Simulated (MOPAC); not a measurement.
# C2H3N3 (1H-1,2,4-triazole): PM6

Aim: the adiabatic ionisation energy of C2H3N3 (1H-1,2,4-triazole) at PM6, from 2 runs. 

Program for the calculation: MOPAC 23.2.5.

7 further runs of the same task are left out: 7 set aside as unsound or not needed.

## (1) Starting point

The species is C2H3N3 (8 atoms), meant as a singlet with charge 0. As SMILES, `c1nc[nH]n1`. All atoms were displaced at random from a relaxed shape. The run starts from this shape.

Bond lengths: C1–N2 1.354 Å, N2–C3 1.306 Å, C3–N4 1.362 Å, C1–N5 1.333 Å, N4–N5 1.351 Å, C1–H6 1.073 Å, C3–H7 1.072 Å, N4–H8 0.995 Å. Some angles: C1–N2–C3 103.2°, N2–C1–N5 115.2°, N2–C3–N4 110.0°, C3–N4–N5 109.9°, C1–N5–N4 101.7°, N2–C1–H6 123.5°, N5–C1–H6 121.3°, N2–C3–H7 127.6°, N4–C3–H7 122.4°, C3–N4–H8 128.9°.

## (2) A structure relaxation at PM6

c2h3n3.mop reads:

```
PM6 GNORM=0.05 MULLIK PRECISE CYCLES=300 DISP AUX(PRECISION=9) THREADS=1
C2H3N3, PM6
c1nc[nH]n1
C     -0.521310     1.108485    -0.179790
N      0.769175     0.950549     0.197525
C      0.906112    -0.346769     0.259140
N     -0.271014    -0.954250    -0.056150
N     -1.210860    -0.022337    -0.327232
H     -0.989064     2.066713    -0.303373
H      1.790291    -0.899862     0.506803
H     -0.482505    -1.925699    -0.090163
```

Started as:

```sh
$ mopac c2h3n3.mop
```

c2h3n3.out:

```text
MOPAC v23.2.5
PM6 CALCULATION RESULTS
[...]
 *  GNORM      - EXIT WHEN GRADIENT NORM DROPS BELOW 0.050
[...]
           Empirical Formula: C2 H3 N3  =     8 atoms
      MOLECULAR POINT GROUP   :   Cs
[...]
 CYCLE:     1 TIME:   0.008 TIME LEFT:  2.00D  GRAD.:   178.324 HEAT:  60.69879
[...]
 CYCLE:    20 TIME:   0.000 TIME LEFT:  2.00D  GRAD.:     0.026 HEAT:  52.62085
[...]
     SCF FIELD WAS ACHIEVED
[...]
                              SUM =         52.62085 KCAL/MOL = FINAL HEAT OF FORMATION
          TOTAL ENERGY            =       -822.99431 EV
          ELECTRONIC ENERGY       =      -2762.13854 EV
          CORE-CORE REPULSION     =       1939.14423 EV
          COSMO AREA              =         96.91 SQUARE ANGSTROMS
          COSMO VOLUME            =         81.56 CUBIC ANGSTROMS
          GRADIENT NORM           =          0.02553          =       0.00903 PER ATOM
          IONIZATION POTENTIAL    =         10.608446 EV
          HOMO LUMO ENERGIES (EV) =        -10.608  0.013
          NO. OF FILLED LEVELS    =         13
          MOLECULAR WEIGHT        =         69.0658         POINT GROUP:  Cs
[...]
                             CARTESIAN COORDINATES
   1    C       -0.557577158     1.154294060    -0.177715873
   2    N        0.783179831     0.968141771     0.195891483
   3    C        0.942641489    -0.371901074     0.268262478
   4    N       -0.283778276    -0.987389618    -0.056784600
   5    N       -1.213794091    -0.031713711    -0.333480143
   6    H       -0.998836924     2.131523448    -0.320142619
   7    H        1.846462494    -0.901519711     0.528660251
   8    H       -0.523495897    -1.967318905    -0.102154813
           Empirical Formula: C2 H3 N3  =     8 atoms
      MOLECULAR POINT GROUP   :   Cs
[...]
              NET ATOMIC CHARGES AND DIPOLE CONTRIBUTIONS
  ATOM NO.   TYPE          CHARGE      No. of ELECS.   s-Pop       p-Pop
    1          C          -0.000349        4.0003     1.13474     2.86561
    2          N          -0.310729        5.3107     1.74077     3.56996
    3          C          -0.014183        4.0142     1.13730     2.87689
    4          N          -0.136561        5.1366     1.45478     3.68178
    5          N          -0.230483        5.2305     1.76004     3.47044
    6          H           0.204035        0.7960     0.79597
    7          H           0.199044        0.8010     0.80096
    8          H           0.289227        0.7108     0.71077
 DIPOLE           X         Y         Z       TOTAL
 POINT-CHG.     0.357    -2.245     0.146     2.278
 HYBRID         0.064    -0.800     0.035     0.803
 SUM            0.421    -3.045     0.180     3.079
[...]
 * JOB ENDED NORMALLY *
[...]
```

It took 0.08 s on 1 thread of Arm Neoverse N1, shared host.

Step by step:

```csv
step,energy from the first frame kept (eV),largest force (eV/Å)
0,0.0000,4.0757
1,-0.2058,2.1907
2,-0.3219,0.8913
3,-0.3382,0.6152
4,-0.3446,0.2165
5,-0.3465,0.2272
6,-0.3469,0.3940
7,-0.3486,0.1863
8,-0.3489,0.1921
9,-0.3499,0.0449
10,-0.3500,0.0362
11,-0.3502,0.0172
12,-0.3502,0.0329
13,-0.3503,0.0199
14,-0.3503,0.0066
15,-0.3503,0.0027
16,-0.3503,0.0016
17,-0.3503,0.0014
18,-0.3503,0.0015
19,-0.3503,0.0007
```

After the run. Bond lengths: C1–N2 1.404 Å, N2–C3 1.351 Å, C3–N4 1.410 Å, C1–N5 1.364 Å, N4–N5 1.362 Å, C1–H6 1.082 Å, C3–H7 1.079 Å, N4–H8 1.010 Å. Some angles: C1–N2–C3 105.0°, N2–C1–N5 112.0°, N2–C3–N4 108.5°, C3–N4–N5 109.5°, C1–N5–N4 105.0°, N2–C1–H6 123.0°, N5–C1–H6 125.0°, N2–C3–H7 126.7°, N4–C3–H7 124.7°, C3–N4–H8 129.8°.

## (3) The doublet cation: a geometry optimisation at PM6

input.mop reads:

```
PM6 DISP GNORM=0.05 UHF CHARGE=1 CYCLES=300 AUX(PRECISION=6) THREADS=1
optimise of C2H3N3

C     -0.557577 1     1.154294 1    -0.177716 1
N      0.783180 1     0.968142 1     0.195891 1
C      0.942641 1    -0.371901 1     0.268262 1
N     -0.283778 1    -0.987390 1    -0.056785 1
N     -1.213794 1    -0.031714 1    -0.333480 1
H     -0.998837 1     2.131523 1    -0.320143 1
H      1.846462 1    -0.901520 1     0.528660 1
H     -0.523496 1    -1.967319 1    -0.102155 1
```

Started as:

```sh
$ mopac input.mop
```

input.out (excerpt; [...] marks lines left out):

```text
MOPAC v23.2.5
PM6 CALCULATION RESULTS
[...]
 *  GNORM      - EXIT WHEN GRADIENT NORM DROPS BELOW 0.050
[...]
           Empirical Formula: C2 H3 N3  =     8 atoms
      MOLECULAR POINT GROUP   :   Cs
[...]
 CYCLE:     1 TIME:   0.008 TIME LEFT:  2.00D  GRAD.:   193.476 HEAT:  291.4642
[...]
 CYCLE:    20 TIME:   0.000 TIME LEFT:  2.00D  GRAD.:     0.043 HEAT:  280.9372
[...]
     SCF FIELD WAS ACHIEVED
[...]
                              SUM =        280.93724 KCAL/MOL = FINAL HEAT OF FORMATION
          TOTAL ENERGY            =       -813.09358 EV
          ELECTRONIC ENERGY       =      -2731.31213 EV
          CORE-CORE REPULSION     =       1918.21855 EV
          COSMO AREA              =         97.78 SQUARE ANGSTROMS
          COSMO VOLUME            =         82.40 CUBIC ANGSTROMS
          GRADIENT NORM           =          0.04263          =       0.01507 PER ATOM
          IONIZATION POTENTIAL    =         17.149183 EV
          ALPHA SOMO LUMO (EV)    =        -17.149 -7.323
          BETA  SOMO LUMO (EV)    =        -17.884 -9.157
          NO. OF ALPHA ELECTRONS  =         13
          NO. OF BETA  ELECTRONS  =         12
          MOLECULAR WEIGHT        =         69.0658         POINT GROUP:  Cs
[...]
                             CARTESIAN COORDINATES
[...]
              NET ATOMIC CHARGES AND DIPOLE CONTRIBUTIONS
  ATOM NO.   TYPE          CHARGE      No. of ELECS.   s-Pop       p-Pop
    1          C           0.216393        3.7836     1.21373     2.56987
    2          N          -0.202258        5.2023     1.71497     3.48729
    3          C           0.147869        3.8521     1.20916     2.64297
    4          N          -0.003006        5.0030     1.49238     3.51063
    5          N          -0.045359        5.0454     1.76168     3.28368
    6          H           0.270460        0.7295     0.72954
    7          H           0.266151        0.7338     0.73385
    8          H           0.349748        0.6503     0.65025
 DIPOLE           X         Y         Z       TOTAL
 POINT-CHG.     0.132    -2.216     0.083     2.221
 HYBRID         0.053    -0.772     0.031     0.774
 SUM            0.185    -2.987     0.114     2.995
[...]
                    (S**2)  =    0.797298
[...]
 * JOB ENDED NORMALLY *
[...]
```

Run time: 0.1 s. Hardware: 1 thread of Arm Neoverse N1, shared host.

Step by step:

```csv
step,energy from the first frame kept (eV),largest force (eV/Å)
0,0.0000,4.9285
1,-0.3883,1.3135
2,-0.4324,1.2766
3,-0.4474,0.7047
4,-0.4532,0.2045
5,-0.4544,0.1172
6,-0.4554,0.0778
7,-0.4557,0.0703
8,-0.4560,0.1374
9,-0.4560,0.1351
10,-0.4564,0.0268
11,-0.4564,0.0119
12,-0.4565,0.0106
13,-0.4565,0.0063
14,-0.4565,0.0060
15,-0.4565,0.0032
16,-0.4565,0.0017
17,-0.4565,0.0014
18,-0.4565,0.0013
19,-0.4565,0.0012
```

After the run. Bond lengths: C1–N2 1.402 Å, N2–C3 1.318 Å, C3–N4 1.534 Å, C1–N5 1.447 Å, N4–N5 1.286 Å, C1–H6 1.101 Å, C3–H7 1.097 Å, N4–H8 1.040 Å. Some angles: C1–N2–C3 108.1°, N2–C1–N5 109.9°, N2–C3–N4 106.4°, C3–N4–N5 109.3°, C1–N5–N4 106.4°, N2–C1–H6 126.3°, N5–C1–H6 123.9°, N2–C3–H7 131.8°, N4–C3–H7 121.8°, C3–N4–H8 127.3°.

## (4) Results

Level: PM6.

| quantity | value |
| --- | --- |
| run 1, PM6: total energy at the end | -30.24448 Eh |
| run 1, PM6: dipole moment | 3.08 D |
| run 1, PM6: HOMO energy | -10.61 eV |
| run 1, PM6: LUMO energy | 0.01 eV |
| run 1, PM6: HOMO–LUMO gap | 10.62 eV |
| run 1, PM6: heat of formation | 52.6 kcal/mol |
| doublet cation: total energy at the end | -29.88064 Eh |
| doublet cation: HOMO energy (over α and β) | -17.15 eV |
| doublet cation: LUMO energy (over α and β) | -9.16 eV |
| doublet cation: heat of formation | 280.9 kcal/mol |
| doublet cation: ⟨S²⟩ | 0.797 |
| adiabatic ionisation energy (to the doublet cation, no zero-point term) | 9.901 eV |

In words: The adiabatic ionisation energy (to the doublet cation, no zero-point term) is 9.90 eV (228 kcal/mol). The optimisation (run 1, PM6) took 19 steps and changed the energy by -0.350 eV. The optimisation (doublet cation) took 19 steps and changed the energy by -0.456 eV.
